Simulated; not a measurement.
This script makes a ladder of basis sets of BH₂S₂, SMILES S[B]S with the program, Python API.

Script `bh2s2_basis.py`:
```python
"""Basis-set convergence for BH2S2."""

import dft as az
from ase import Atoms

params = {
    "method": "mp2",
}

atoms = Atoms(["S", "B", "S", "H", "H"], positions=[
    (-1.4294, -0.0606, -0.9074),
    (-0.1273, 0.9333, -0.0264),
    (1.6366, 0.3902, -0.1964),
    (-1.5909, -0.8665, 0.1741),
    (1.5609, -0.4701, 0.9147),
])
geometry = az.Crystal.molecule_from_ase(atoms)

calc = (
    geometry.calculation()
    .correlation(params["method"])
    .spin("collinear", total=1)
)

energies = {}
for basis in ["cc-pVDZ", "cc-pVTZ"]:
    data = calc.basis(gaussian=basis).run().report
    size = data["n_frozen"] + data["n_occupied"][0] + data["n_virtual"][0]
    energies[basis] = (data["reference_energy_ev"] / 27.211386246, data["free_energy_ev"] / 27.211386246)
    print(f"{basis:14s} {size:4d} orbitals  reference {energies[basis][0]:14.6f} Ha  total {energies[basis][1]:14.6f} Ha")

# correlation energy at the basis limit from E(X) = E + A / X^3
small, large = (energies[b][1] - energies[b][0] for b in ("cc-pVDZ", "cc-pVTZ"))
limit = (3 ** 3 * large - 2 ** 3 * small) / (3 ** 3 - 2 ** 3)
print(f"correlation energy: {small:.6f} and {large:.6f} Ha, extrapolated {limit:.6f} Ha")
print(f"share caught by the larger set: {100 * large / limit:.1f} %")
```

How far does the total energy move along this ladder of basis sets?

Against cc-pVDZ: cc-pVTZ -134.8 mHa. The last step alone is -134.78 mHa. From the first set to the last the time grows from 0.7 to 2.5 s.

The output:

```console
$ python bh2s2_basis.py
cc-pVDZ          60 orbitals  reference    -820.869270 Ha  total    -821.196075 Ha
cc-pVTZ         126 orbitals  reference    -820.905514 Ha  total    -821.330856 Ha
correlation energy: -0.326805 and -0.425341 Ha, extrapolated -0.466830 Ha
share caught by the larger set: 91.1 %
```

Notes:
- The drop along the ladder measures the basis error, and is no property of the molecule.
- The geometry is a force-field or estimated start, not a minimum of this method, and the last set is no limit. Much of the fall in a total is atomic energy, which cancels in bond and reaction energies.
- The run takes the species as open-shell (spin multiplicity 2), which needn't be its ground state.
- Inner cores stay frozen, so this is valence correlation.
- For Al to Cl the sets with a tight d function, cc-pV(X+d)Z, are usual.
- An extrapolation from small basis sets is rough.
- Wall time of the script: 3.6 s on 1 thread of AMD EPYC 9B14 (Zen 4), on a shared host, peak memory 0.3 GiB.
